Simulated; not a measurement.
Input:
A basis named .json is the Basis Set Exchange file of that set.

Input:
```yaml
crystal:
  periodic: [false, false, false]
  atoms:
    - {symbol: S, position_ang: [0.00640256, 0.00047292, 0.29069695]}
    - {symbol: O, position_ang: [-0.02787847, 1.30229518, -0.29234333]}
    - {symbol: O, position_ang: [0.01507336, -1.30324101, -0.28905056]}
basis:
  gaussian:
    orbitals: cc-pV_D+d_Z.json
total_charge: 1
magnetization: {spin_polarized: true, initial_magnetization: 1}
correlation: {method: ccsd_t, electrons: outside_noble_gas}
```

### Question
Predict the final energy.

### Answer
-547.32360 Eh (CCSD(T)/cc-pV(D+d)Z). The basis has 51 functions.
